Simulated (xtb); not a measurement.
xtb input:

```bash
xtb mol.xyz --gfn 1 --opt tight --chrg 0 --uhf 1
```
mol.xyz:
```
4

C     -0.00000000    -0.00000000    -0.00000000
H      0.00360111     1.07859343    -0.02702022
H      0.93257816    -0.54247981     0.01097634
H     -0.93617928    -0.53611362     0.01604388
```

Question: Which total energy does the run end on?

Answer: -3.63157 Eh (GFN1-xTB).
